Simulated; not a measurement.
Input:
A basis named .json is the Basis Set Exchange file of that set.

Input:
```yaml
crystal:
  periodic: [false, false, false]
  atoms:
    - {symbol: C, position_ang: [-0.01423719, -0.06952151, -1.23419539]}
    - {symbol: Si, position_ang: [0.00834037, 0.17010305, 0.73186645]}
    - {symbol: H, position_ang: [-0.01728263, -1.11287275, -1.56859470]}
    - {symbol: H, position_ang: [-0.89893486, 0.41944684, -1.65979309]}
    - {symbol: H, position_ang: [0.85959133, 0.42084071, -1.68015728]}
    - {symbol: H, position_ang: [-1.11421076, -0.84675739, 1.04684283]}
    - {symbol: H, position_ang: [1.13949487, -0.84497103, 1.02074434]}
basis:
  gaussian:
    orbitals: aug-cc-pV_T+d_Z.json
total_charge: -1
magnetization: {spin_polarized: false}
correlation: {method: ccsd_t, electrons: outside_noble_gas}
```

**Question.** What final total energy does it print?

**Answer.** -330.08588 Eh (CCSD(T)/aug-cc-pV(T+d)Z). The basis has 216 functions.

It need not be the lowest isomer of its formula. Whether it binds its extra electron was not tested at this geometry.
